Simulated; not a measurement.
Input (B2PLYP/def2-TZVPD):

Input:
```yaml
crystal:
  periodic: [false, false, false]
  atoms:
    - {symbol: O, position_ang: [1.15064415, 0.27323898, 0.38198658]}
    - {symbol: C, position_ang: [0.02389777, 0.31049500, -0.18794480]}
    - {symbol: H, position_ang: [-0.18242979, 1.19605197, -0.85698703]}
    - {symbol: C, position_ang: [-1.03824297, -0.56806862, -0.13806164]}
    - {symbol: H, position_ang: [-0.99655321, -1.47240569, 0.46326975]}
    - {symbol: H, position_ang: [-1.94009899, -0.36411639, -0.70613676]}
basis:
  gaussian:
    orbitals: def2-TZVPD
hamiltonian:
  xc: {name: B2PLYP}
total_charge: -1
magnetization: {spin_polarized: false}
correlation: {electrons: outside_noble_gas}
```

Output:

```
Functional definition: B2PLYP
integrals: 0.12 GiB planned
944 factors; integrals over basis functions are off by at most 1.1e-3 eV
mean field: 0.50 GiB planned
mean field evaluation 1: about -4161.4126 eV, gradient 2.6e1 eV
mean field evaluation 2: about -4161.4118 eV, gradient 2.6e1 eV
mean field evaluation 4: about -4162.9091 eV, gradient 2.2e0 eV
mean field evaluation 8: about -4162.9223 eV, gradient 1.3e-1 eV
mean field evaluation 16: about -4162.9224 eV, gradient 1.4e-5 eV
mean field -4162.92238262 eV, -152.9845758310 hartree, gradient 2.2e-6 eV, S^2 0.000000; 0 other end points of the search recorded, 0 dependent functions left out
3 core orbitals not correlated
reference -4162.92253446 eV, -152.9845814112 hartree; 9, 9 occupied and 129, 129 virtual orbitals, 944 factors
second order -19.29394373 eV of doubles, -0.00000000 eV of singles
Total energy: -4168.13189927 eV, -153.1760220368 hartree
```
